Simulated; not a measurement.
Species: Cr, charge 1, sextet.

Property: second ionisation energy (Cr++ (quintet) against Cr+ (sextet)), in eV. Open shells are spin-unrestricted; no spin-orbit coupling. The -DK rows use spin-free X2C, correlate 3s3p of the metal (1s2s2p frozen) and give its partners the cc-pVXZ-DK valence sets. CBS(X,Y): correlation extrapolated as X^-3, Hartree-Fock from the larger set. A bracket is a step between two methods taken in the basis named. The functionals are non-relativistic, so their misses hold any scalar relativity. Open-shell metal atoms are single determinants of the lowest configuration found, not pure terms.

Measured: 16.49 eV (NIST values in pymatgen's periodic table), between the lowest fine-structure levels.

**Question.** What does PBE/def2-TZVPD give here, and how do the other levels compare?

**Answer.** PBE gives 17.24 eV, 0.75 eV above it. Errors of the others: r2SCAN/def2-TZVPD 0.47; B3LYP/def2-TZVPD 0.45; PBE0/def2-TZVPD 0.42; wB97M-V/def2-TZVPD 0.21; CCSD(T)/CBS(cc-pwCVTZ-DK,cc-pwCVQZ-DK) 0.03; CCSD(T)/CBS(cc-pwCVTZ-DK,cc-pwCVQZ-DK) + [CCSDT(Q) - CCSD(T)]/cc-pwCVTZ-DK 0.03 eV. Nearer than PBE: r2SCAN/def2-TZVPD, B3LYP/def2-TZVPD, PBE0/def2-TZVPD, wB97M-V/def2-TZVPD, CCSD(T)/CBS(cc-pwCVTZ-DK,cc-pwCVQZ-DK), CCSD(T)/CBS(cc-pwCVTZ-DK,cc-pwCVQZ-DK) + [CCSDT(Q) - CCSD(T)]/cc-pwCVTZ-DK.
